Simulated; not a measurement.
`O=CC(O)F` → `[CH]F` + `O=CO`  (formal loss of a carbene)

Gas-phase electronic energies from the program, PBE0-D4/def2-TZVP geometries. CCSD(T)/CBS is the MP2 limit (def2-TZVPP, def2-QZVPP) plus CCSD(T) − MP2 in def2-TZVPP, frozen cores. This one scheme is used for every species. DFT in def2-TZVPP. HSE06 is defined as in plane-wave codes. Each species was taken in one conformer, which may not be the lowest.

```
   level  ΔE (kJ/mol)
 PBE0-D4        331.7
HSE06-D4        331.3
BHLYP-D4        314.3
  B2PLYP        307.4
```

(1) What does CCSD(T)/CBS give? (Best estimate.)

Largest T1 diagnostic among the species: 0.018.

## Answers

(1) Computed: +312.9 kJ/mol. The listed levels differ from it by 18.8, 18.4, 1.4, -5.5 kJ/mol.

From BLYP to BHLYP (50 % exact exchange), in def2-TZVPP and without D4, ΔE moves by +25.6 kJ/mol. The D4 term adds +9.2 kJ/mol with B3LYP and +4.8 kJ/mol with PBE0; it sums over pairs of atoms, weighted by their polarisabilities, and B3LYP, whose exchange is more repulsive, gets the larger term. Leaving LDA and LC-ωPBE aside and taking each functional with its dispersion term where it has one, the values, not all of them listed here, spread over 38.2 kJ/mol, from BLYP-D4 to PBE-QIDH. LDA lies +59.8 kJ/mol from PBE without D4.

B3LYP here is the variant with VWN-RPA as its local correlation; programs differ in this.

CCSD(T)/CBS has its own doubt, a few kJ/mol and more with outer-core shells, so smaller differences from it don't rank the levels.

Wall-clock times of runs on species here (3 to 8 atoms): BLYP-D4/def2-TZVPP single point (3 runs), 0.61 to 2 s each; LC-wPBE/def2-TZVPP single point (3 runs), 0.96 to 2.5 s each; CCSD(T)/def2-TZVPP single point (3 runs), 1.8 s to 1.7 min each; CCSD(T)/def2-QZVPP single point (2 runs), 8.5 s to 8 min each. They ran on 2 threads of AMD EPYC or Arm Neoverse V2 (where recorded). Some hosts were shared, and the program was a development build.
